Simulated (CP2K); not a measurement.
# GFN2-xTB run of C4H6 (1,2-butadiene)

What is the vertical ionisation energy of C4H6 (1,2-butadiene) at GFN2-xTB? 

The results are computed with CP2K 2026.2.

2 further runs of the same task are left out: 2 set aside as unsound or not needed.

### Step 1. The structure to begin with

C4H6: 10 atoms, total charge 0, spin state singlet. As SMILES, `C=C=CC`. Geometry: relaxed at GFN2-xTB.

Bond lengths: C1–C2 1.295 Å, C2–C3 1.297 Å, C3–C4 1.500 Å, C1–H5 1.079 Å, C1–H6 1.079 Å, C3–H7 1.084 Å, C4–H8 1.090 Å, C4–H9 1.087 Å, C4–H10 1.090 Å. Some angles: C1–C2–C3 179.6°, C2–C3–C4 124.6°, C2–C1–H5 121.8°, C2–C1–H6 121.9°, C2–C3–H7 119.6°, C4–C3–H7 115.8°, C3–C4–H8 110.0°, C3–C4–H9 110.8°, C3–C4–H10 110.0°, H5–C1–H6 116.3°.

### Step 2. Energy and forces at GFN2-xTB

The input, mol.inp:

```
&GLOBAL
   PROJECT_NAME mol
   RUN_TYPE ENERGY_FORCE
   PRINT_LEVEL MEDIUM
&END GLOBAL
&FORCE_EVAL
   METHOD Quickstep
   &DFT
      CHARGE 0
      MULTIPLICITY 1
      &QS
         METHOD XTB
         EPS_DEFAULT 1.0E-10
         &XTB
            GFN_TYPE TBLITE
            &TBLITE
               METHOD GFN2
            &END TBLITE
            CHECK_ATOMIC_CHARGES F
         &END XTB
      &END QS
      &POISSON
         PERIODIC NONE
         POISSON_SOLVER ANALYTIC
      &END POISSON
      &SCF
         SCF_GUESS ATOMIC
         EPS_SCF 1.0E-06
         MAX_SCF 150
         ADDED_MOS 4
         &DIAGONALIZATION
            ALGORITHM STANDARD
         &END DIAGONALIZATION
         &MIXING
            METHOD DIRECT_P_MIXING
            ALPHA 0.4
         &END MIXING
         &SMEAR ON
            METHOD FERMI_DIRAC
            ELECTRONIC_TEMPERATURE [K] 300
         &END SMEAR
      &END SCF
      &PRINT
         &MOMENTS
            PERIODIC F
            REFERENCE COM
            MAX_MOMENT 1
         &END MOMENTS
         &MO ON
            ENERGIES T
            OCCUPATION_NUMBERS T
            NDIGITS 6
            &EACH
               QS_SCF 0
            &END EACH
            ADD_LAST NUMERIC
         &END MO
         &HIRSHFELD OFF
         &END HIRSHFELD
      &END PRINT
   &END DFT
   &SUBSYS
      &CELL
         ABC [angstrom] 11.4 12.9 10.9
         PERIODIC NONE
      &END CELL
      &COORD
         UNIT bohr
         C     -1.9376874     3.0877558    -1.5147478
         C     -0.4020959     1.2411721    -1.0493460
         C      1.1240280    -0.6177137    -0.5819979
         C      0.9682768    -2.2957716     1.6964260
         H     -3.6494769     2.8168258    -2.5888114
         H     -1.5692853     4.9840015    -0.8623954
         H      2.6392860    -1.0350975    -1.8948662
         H      0.7158661    -4.2549829     1.1137668
         H     -0.6037864    -1.7493006     2.9004839
         H      2.7149128    -2.1768700     2.7814879
      &END COORD
      &TOPOLOGY
         &CENTER_COORDINATES
         &END CENTER_COORDINATES
      &END TOPOLOGY
   &END SUBSYS
   &PRINT
      &FORCES ON
      &END FORCES
   &END PRINT
&END FORCE_EVAL
```

On the command line:

```console
$ OMP_NUM_THREADS=1 cp2k.psmp -i mol.inp -o mol.out
```

What it wrote:

```text
CP2K| version string:                                       CP2K version 2026.2
[...]
 GLOBAL| Method name                                                        CP2K
[...]
 GLOBAL| Run type                                                   ENERGY_FORCE
[...]
                             - Atoms:                                         10
[...]
                             - Spherical basis functions:                     22
[...]
 Number of electrons:                                                         22
[...]
  *** SCF run converged in    11 steps ***
[...]
  Fermi energy:                                                -0.21983181165369
[...]
 TB_DIPOLE| Moment [Debye]          0.09425568      -0.23358587       0.17381295
 TB_DIPOLE| Derivative [a.u.]       0.00000000       0.00000000       0.00000000
[...]
 ENERGY| Total FORCE_EVAL ( QS ) energy [hartree]            -11.543182690231792
 FORCES| Atomic forces [hartree/bohr]
 FORCES|   Atom     x               y               z               |f|
 FORCES|      1  7.32241924E-05  3.87205927E-05  1.16343945E-04   1.42817996E-04
 FORCES|      2 -1.41001436E-04 -1.44438297E-04 -1.16171344E-04   2.32893984E-04
 FORCES|      3  1.94820100E-04 -4.76690577E-05 -2.12941045E-04   2.92525382E-04
 FORCES|      4 -4.91322432E-05  1.51647922E-04 -2.65219221E-06   1.59430561E-04
 FORCES|      5  3.53787346E-06  3.24237683E-05  5.00707327E-05   5.97569709E-05
 FORCES|      6 -3.97327470E-05 -3.00112536E-05  4.02210476E-06   4.99554186E-05
 FORCES|      7 -1.20343567E-05  8.42442923E-06  1.44168027E-04   1.44914516E-04
 FORCES|      8 -4.34456365E-05  3.93892794E-06  2.06996529E-05   4.82857548E-05
 FORCES|      9  4.37531670E-05 -1.41054766E-05 -3.23331565E-05   5.62026432E-05
 FORCES|     10 -2.99889135E-05  1.06844492E-06  2.87932756E-05   4.15876090E-05
 FORCES| Sum    -8.24976209E-17 -6.63192916E-17  3.16959729E-17
 FORCES| Total atomic force                                       1.10493170E-16
[...]
```

Wall time 0.22 s (1 thread of Arm Neoverse V2, shared host).

### Step 3. The doublet cation

The input, mol.inp:

```
&GLOBAL
 PROJECT_NAME mol
 RUN_TYPE ENERGY_FORCE
 PRINT_LEVEL MEDIUM
&END

&FORCE_EVAL
 METHOD QUICKSTEP
 &DFT
  CHARGE 1
  MULTIPLICITY 2
  UKS T
  # Quickstep
  &QS
   METHOD XTB
   EPS_DEFAULT 1.0E-10
   &XTB
    GFN_TYPE TBLITE
    &TBLITE
     METHOD GFN2
    &END
    CHECK_ATOMIC_CHARGES F
   &END
  &END
  # no periodic images
  &POISSON
   PERIODIC NONE
   POISSON_SOLVER ANALYTIC
  &END
  # self-consistent field
  &SCF
   SCF_GUESS ATOMIC
   EPS_SCF 1.0E-06
   MAX_SCF 150
   ADDED_MOS 2
   &DIAGONALIZATION
    ALGORITHM STANDARD
   &END
   &MIXING
    METHOD DIRECT_P_MIXING
    ALPHA 0.4
   &END
  &END
  # extra output
  &PRINT
   &MOMENTS
    PERIODIC F
    REFERENCE COM
    MAX_MOMENT 1
   &END
   &MO ON
    ENERGIES T
    OCCUPATION_NUMBERS T
    NDIGITS 6
    &EACH
     QS_SCF 0
    &END
    ADD_LAST NUMERIC
   &END
   &HIRSHFELD OFF
   &END
  &END
 &END
 # atoms, cell and kinds
 &SUBSYS
  &CELL
   ABC 11.4 12.9 10.9
   PERIODIC NONE
  &END
  &COORD
   UNIT bohr
   C     -1.9376874     3.0877558    -1.5147478
   C     -0.4020959     1.2411721    -1.0493460
   C      1.1240280    -0.6177137    -0.5819979
   C      0.9682768    -2.2957716     1.6964260
   H     -3.6494769     2.8168258    -2.5888114
   H     -1.5692853     4.9840015    -0.8623954
   H      2.6392860    -1.0350975    -1.8948662
   H      0.7158661    -4.2549829     1.1137668
   H     -0.6037864    -1.7493006     2.9004839
   H      2.7149128    -2.1768700     2.7814879
  &END
  &TOPOLOGY
   &CENTER_COORDINATES
   &END
  &END
 &END
 &PRINT
  &FORCES ON
  &END
 &END
&END
```

On the command line:

```console
$ OMP_NUM_THREADS=1 cp2k.psmp mol.inp > mol.out
```

What it wrote:

```text
CP2K| version string:                                       CP2K version 2026.2
[...]
 GLOBAL| Method name                                                        CP2K
[...]
 GLOBAL| Run type                                                   ENERGY_FORCE
[...]
                             - Atoms:                                         10
[...]
                             - Spherical basis functions:                     22
[...]
 Number of electrons:                                                         11
[...]
  *** SCF run converged in    16 steps ***
[...]
  Fermi energy:                                                -0.62256523980105
[...]
 TB_DIPOLE| Moment [Debye]         -0.16881602      -0.01962932       0.22022262
 TB_DIPOLE| Derivative [a.u.]       0.00000000       0.00000000       0.00000000
[...]
 ENERGY| Total FORCE_EVAL ( QS ) energy [hartree]            -11.042739415847574
 FORCES| Atomic forces [hartree/bohr]
 FORCES|   Atom     x               y               z               |f|
 FORCES|      1  2.62886106E-02 -3.16399112E-02  8.27876279E-03   4.19608501E-02
 FORCES|      2 -5.72101375E-02  6.81124264E-02 -1.64303721E-02   9.04558433E-02
 FORCES|      3  3.61594149E-02 -5.93656726E-02  3.04656761E-02   7.58942935E-02
 FORCES|      4 -1.07663608E-02  2.35228638E-02 -1.66685882E-02   3.07746889E-02
 FORCES|      5 -3.89526186E-03  3.05659659E-03 -1.80680594E-03   5.27071109E-03
 FORCES|      6 -2.30053929E-03  4.70311671E-03 -4.68334453E-04   5.25653165E-03
 FORCES|      7  2.44867529E-03 -6.22920672E-04 -2.16641633E-03   3.32827291E-03
 FORCES|      8  5.60510293E-03 -3.74677612E-03 -1.04375370E-03   6.82238462E-03
 FORCES|      9 -1.31720146E-03  3.08312381E-04  1.34727737E-03   1.90924920E-03
 FORCES|     10  4.98769722E-03 -4.32803529E-03 -1.50744559E-03   6.77358142E-03
 FORCES| Sum    -1.58727198E-16 -1.70870262E-16  1.43114687E-17
 FORCES| Total atomic force                                       2.33657416E-16
[...]
```

Wall time 0.24 s (1 thread of Arm Neoverse V2, shared host).

### Step 4. Outcome

At GFN2-xTB:

```
                                               quantity         value
                             singlet C4H6: total energy  -11.54318 Eh
singlet C4H6: dipole moment (from atomic charges alone)        0.31 D
                              singlet C4H6: HOMO energy     -10.34 eV
                              singlet C4H6: LUMO energy      -5.09 eV
                            singlet C4H6: HOMO–LUMO gap       5.26 eV
                 singlet C4H6: largest force on an atom    0.015 eV/Å
                           doublet cation: total energy  -11.04274 Eh
     doublet cation: HOMO energy (highest over α and β)     -17.09 eV
      doublet cation: LUMO energy (lowest over α and β)     -16.79 eV
               doublet cation: largest force on an atom    4.651 eV/Å
     vertical ionisation energy (to the doublet cation)     13.618 eV
```

In words: The vertical ionisation energy comes to 13.62 eV (314 kcal/mol). xTB total energies overstate such differences by several eV unless an empirical shift is taken off; none is applied here. The dipole (singlet C4H6) comes from point charges on the atoms alone, without atomic dipoles, so it is partial.
